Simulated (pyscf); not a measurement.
Structures and frequencies: ωB97X-D3(BJ)/def2-SVP in PySCF.

Problem. Estimate the classical barrier height and the reaction energy of F–C(F)(F)–O–SiH₃ + H atom (H•) → F–C•(F)–O–SiH₃ + hydrogen fluoride (HF) at ωB97M-D3(BJ)/def2-TZVP. The step runs on the doublet surface, breaks C–F and forms F–H; take the separated reactants as zero.

Solution. ΔE‡ = 1.62 eV, ΔE = -0.36 eV. Zero-point energy shifts the barrier by +0.01 eV. It is an atom transfer, with an imaginary mode of 1884i cm⁻¹. From the product side, O=C(F)–F + SiH₃• + HF lies, by one bond made or cut, 1.00 eV under this saddle at ωB97M-D3(BJ). One saddle was located; it need not be the lowest between these sides. The angle at the transferred F is 179°.
